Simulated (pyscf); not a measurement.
## Addition across a multiple bond or ene-type step: cyclic H₁₂Si₉ (SMILES [SiH2]1[Si]2=[Si]3[SiH2][SiH]1[SiH2][SiH]([SiH2]2)[SiH2]3) + H₃Si–SiH₃ -> cyclic H₁₈Si₁₁ (SMILES [SiH3][SiH2][Si]12[SiH2][SiH]3[SiH2][SiH]([SiH2][SiH]1[SiH2]3)[SiH2]2)

Gas phase, singlet surface, charge 0. Bonds broken: Si22–H24. Bonds formed: Si1–Si22, Si2–H24. Optimised with ωB97X-D3(BJ)/def2-SVP in PySCF.

Transition state (Å):

```xyz
29

Si     0.5851     1.6976    -0.1227
Si     0.4027    -0.3425     1.0365
Si     1.0331    -2.1505    -0.2834
Si    -0.1003    -1.3673    -2.1611
Si     0.8013     0.7792    -2.2763
Si    -2.3710    -1.1903    -1.6203
Si    -2.8382     0.2278     0.1830
Si    -1.6965     2.2482    -0.0620
Si    -1.6854    -0.6102     2.0251
H      2.5110    -2.1697    -0.4956
H      0.5786    -3.4559     0.2772
H      0.0697    -2.2401    -3.3626
H      2.2219     0.6927    -2.7364
H      0.0470     1.6221    -3.2548
H     -3.0937    -0.6784    -2.8252
H     -2.9049    -2.5523    -1.3054
H     -4.3170     0.3053     0.3890
H     -2.0401     3.1238     1.1023
H     -2.0962     2.9605    -1.3140
H     -1.8245     0.2748     3.2199
H     -1.9682    -2.0262     2.3993
Si     2.2207     1.4167     2.1560
Si     3.9384     1.6020     0.6035
H      1.4510    -0.2371     2.1799
H      1.4862     2.5989     2.6773
H      2.7085     0.7268     3.4046
H      3.8506     2.9548    -0.0084
H      3.7154     0.5406    -0.4183
H      5.2831     1.3943     1.2255
```

One imaginary mode, 320i cm⁻¹; descent along it reached the two sides named, in the forms told below.

```tsv
bond	change	reactant side (Å)	saddle	product side
Si22–H24	breaks	1.579	1.824	3.7
Si1–Si22	forms	3.3	2.8	2.318
Si2–H24	forms	1.717	1.555	1.493
```

Electronic energies relative to the separated reactants (kcal/mol):

```csv
level,barrier,reaction energy,reverse barrier
ωB97X-D3(BJ)/def2-TZVP,-3.3,-61.4,58.1
PBE/def2-TZVP,0.0,-50.2,50.2
r²SCAN/def2-TZVP,-1.0,-55.1,54.1
B3LYP-D3(BJ)/def2-TZVP,0.1,-55.5,55.6
PBE0-D3(BJ)/def2-TZVP,-6.1,-59.5,53.5
M06-2X/def2-TZVP,-2.2,-57.0,54.8
ωB97M-D3(BJ)/def2-TZVP,-1.7,-57.1,55.5
HF/def2-TZVP,15.1,-58.8,73.9
```

With ωB97M-D3(BJ)/def2-TZVP energies and thermal terms (ideal gas, 1 atm, RRHO with modes under 100 cm⁻¹ raised to 100, one conformer, R ln 2 for chiral ones without a mode under 150 cm⁻¹), in kcal/mol:

```
T (K)   ΔH‡   ΔG‡     ΔH     ΔG
-----  ----  ----  -----  -----
298    -1.5  11.2  -55.9  -44.1
600    -0.9  23.9  -54.8  -32.5
900    -0.3  36.2  -53.6  -21.6
1200    0.4  48.3  -52.4  -11.1
```

On the reactant side the descent ends in an adduct with a Si–Si, H–Si contact, 9.0 kcal/mol under the separated species and 5.7 kcal/mol under the saddle at ωB97X-D3(BJ)/def2-TZVP. At ωB97X-D3(BJ)/def2-TZVP, r²SCAN, PBE0-D3(BJ), M06-2X, ωB97M-D3(BJ) the saddle lies under the separated reactants, which points to a path from their complex (located at ωB97X-D3(BJ) alone). What is counted as formed (H–Si) is already present as a longer contact in the reactant adduct; forming that adduct is a step of its own. This is the saddle that the search found; another between the same sides may lie lower. The restricted solution of the bare H₁₂Si₉ cluster is unstable towards spin polarisation (those of the saddle and product are stable), so biradical character is likely there. The separated reactants were kept restricted and so can lie too high, which makes barriers and reaction energies too low; the saddle's place under the reactants may not hold. The nine-atom cage is a hydrogen-capped model of the (100) dimer, relaxed without constraints.
